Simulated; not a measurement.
Input:

Input:
```yaml
crystal:
  periodic: [false, false, false]
  atoms:
    - {symbol: Na, position_ang: [-0.00000000, -0.00000000, -1.52722632]}
    - {symbol: Na, position_ang: [0.00000000, 0.00000000, 1.52722632]}
basis:
  gaussian:
    orbitals: def2-TZVP
hamiltonian:
  xc: {name: r2SCAN}
relax: {f_tol: 0.003, max_steps: 100}
```

**Question.** Predict the final energy.

**Answer.** -324.51083 Eh (r2SCAN/def2-TZVP). The basis has 64 functions.
